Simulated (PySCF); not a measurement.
Structure problem from calculated spectra and properties.

Formula: C3H4F2O.

| Quantity | Value |
| --- | --- |
| Triplet | lowest triplet excitation (Tamm–Dancoff): 3.57 eV [TDA PBE0/def2-SVPD] |
| UV, first state | lowest singlet excitation: 4.24 eV (293 nm, f = 0.000) [TDDFT PBE0/def2-SVPD] |
| Polarisability | 42.0 au [PBE0/def2-SVPD] |
| Rotational structure | rotational constants A, B, C: 8.694, 1.920, 1.654 GHz [GFN2-xTB] |
| NMR, other nuclei | isotropic shieldings of nuclei other than C and H, by class: -405 (1 O), 305 (2 F) ppm [GIAO PBE0/pcSseg-1] |
| 13C NMR | chemical shifts (computed TMS as zero) by class: 201.6 (1 C), 120.5 (1 C), 53.9 (1 C) ppm [GIAO PBE0/pcSseg-1] |
| UV, strongest line | among the 6 lowest singlet transitions: S5 at 8.17 eV (152 nm, f = 0.049) [TDDFT PBE0/def2-SVPD] |
| Dipole | 0.70 D [PBE0/def2-SVPD] |
| 1H NMR | chemical shifts (computed TMS as zero) by class: 9.99 (1 H), 6.27 (1 H), 2.79 (2 H) ppm [GIAO PBE0/pcSseg-1] |

Electronic properties: PySCF, gas phase, density fitting. Levels stand in brackets. The structure is a single GFN2-xTB conformer in the gas phase; no vibrational or solvent corrections. NMR values are class means; diastereotopic atoms form classes of their own.

Q: Propose a structure and show how it fits.

A: Numbering: `[O:1]=[CH:2][CH2:3][CH:4]([F:5])[F:6]`. Its formula, C3H4F2O, gives 1 degree of unsaturation: 0 rings and 1 π bond in the structure found. 3 carbons fall into 3 classes; from least to most shielded: aldehyde carbon [C2] (201.6 ppm), CHF2 carbon [C4] (120.5 ppm), sp3 carbon next to a carbonyl [C3] (53.9 ppm). Hydrogen classes from least to most shielded: 1 H on an aldehyde carbon, C2 (9.99 ppm), 1 H on a CHF2 carbon, C4 (6.27 ppm), 2 H on an sp3 carbon next to a carbonyl, C3 (2.79 ppm). The other shieldings belong to: -405 ppm, aldehyde oxygen [O1]; 305 ppm, fluorine of a CF2 group [F5/F6]. S1 is mainly HOMO→LUMO (weight 0.99); the largest Löwdin shares of the orbital it empties are 0.61 on the aldehyde oxygen, 0.16 on the aldehyde carbon, 0.11 on the sp3 carbon next to a carbonyl and 0.09 on the formyl hydrogen, of the orbital it fills 0.41 on the aldehyde carbon, 0.35 on the aldehyde oxygen, 0.08 on the sp3 carbon next to a carbonyl and 0.06 on the formyl hydrogen. The optimised geometry has point group C1 and is an asymmetric top. Structure: `O=CCC(F)F`. Computed isomers that give other values at the same levels: `FC(F)[C@@H]1CO1` (rotational constant A: 7.176 GHz; this holds for the one conformer computed); `FC[C@@H]1O[C@@H]1F` (13C chemical shifts (computed TMS as zero) by class: 88.8 (1 C), 80.8 (1 C), 52.1 (1 C) ppm); `C[C@H](F)C(=O)F` (13C chemical shifts (computed TMS as zero) by class: 169.1 (1 C), 87.5 (1 C), 21.1 (1 C) ppm). The assignments are read from this structure; whether some other isomer fits the data as well wasn't checked.

Shape of the structure used: `[O:1]=[CH:2][CH2:3][CH:4]([F:5])[F:6]`: O1–C2–C3–C4 136°, C2–C3–C4–F5 178°.

Timing: 5 timed runs behind this (inputs of 10 atoms) took 9 to 48 s of wall time each (median 32 s), on one thread of Arm Neoverse V1 (where recorded). For example: PBE0/pcSseg-1 NMR shielding (3 runs), 9 to 38 s each; TDDFT PBE0/def2-SVPD, 48 s. The times give a sense of scale, and aren't a controlled comparison. Some hosts were shared with other jobs.
